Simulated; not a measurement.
A geometry optimisation was started from the structure below. [water]+ (intended: bonds O1–H2, O1–H3), every atom displaced at random, sigma 0.20 A.

```xyz
3

O      0.0000     0.3066     0.0013
H     -0.7645     0.0246     0.0847
H      0.7645    -0.3312    -0.0860
```
Charge +1, spin multiplicity 2.

Calculation: frozen-core CCSD(T)/cc-pVDZ, unrestricted as run.

After 6 energy evaluations the energy has fallen by 28.0 kcal/mol and the intended bonds are there. The end point (C2v): minimum.

Final geometry:
```xyz
3

O      0.0798     0.3901    -0.0072
H     -0.8299    -0.0319     0.0917
H      0.7501    -0.3582    -0.0845
```

At the end point <S²> of the reference = 0.76. Bonds are judged by distance (1.2 times the sum of covalent radii, 1.32 for bridging hydrogen, 1.5 where pieces are held stiffly; atoms across a flat four-ring of two O, N, S or halogen bridges, and doubly bridged s-block atoms, are not joined).
